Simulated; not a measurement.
Gas-phase electronic energies from the program, PBE0-D4/def2-TZVP geometries. CCSD(T)/CBS adds triple-zeta CCSD(T) − MP2 to the extrapolated MP2 energy (def2 sets, frozen cores). This one scheme is used for every species. DFT in def2-TZVPP. Triplets are unrestricted, without spin–orbit coupling. One conformer a species, not always the lowest.

`CCC(C)S` → `[CH2]` (triplet) + `CC(C)S`  (formal loss of a carbene)

| level | ΔE (kJ/mol) |
| --- | --- |
| B2PLYP | 423.5 |
| PBE0 | 425.6 |
| RPA@PBE/def2-TZVPP | 418.1 |
| CCSD/def2-SVP | 410.0 |

(1) What does CCSD(T)/CBS give? (Best estimate.)

Largest T1 diagnostic among the species: 0.011.

Results:

(1) Computed: +436.1 kJ/mol. The listed levels differ from it by -12.6, -10.5, -18.0, -26.1 kJ/mol.

Leaving LDA and LC-ωPBE aside and taking each functional with its dispersion term where it has one, the values, not all of them listed here, spread over 37.0 kJ/mol, from r2SCAN0-D4 to ωB97X-V. LDA lies +77.7 kJ/mol from PBE without D4. At CCSD(T), def2-SVP lies −17.5 kJ/mol from the extrapolated value and def2-TZVPP −11.3 kJ/mol.

CCSD(T)/CBS has its own doubt, a few kJ/mol and more with outer-core shells, so smaller differences from it don't rank the levels.

Wall-clock times of runs on species here (3 to 15 atoms): PBE0-D4/def2-TZVPP single point (3 runs), 0.5 to 3.7 s each; PBE0-D4/def2-TZVP vibrational analysis (3 runs), 1.9 s to 4.3 min each. They ran on 2 to 4 threads of AMD EPYC 7R13 or Intel Xeon (where recorded). Some hosts were shared with other jobs. The program was a development build.
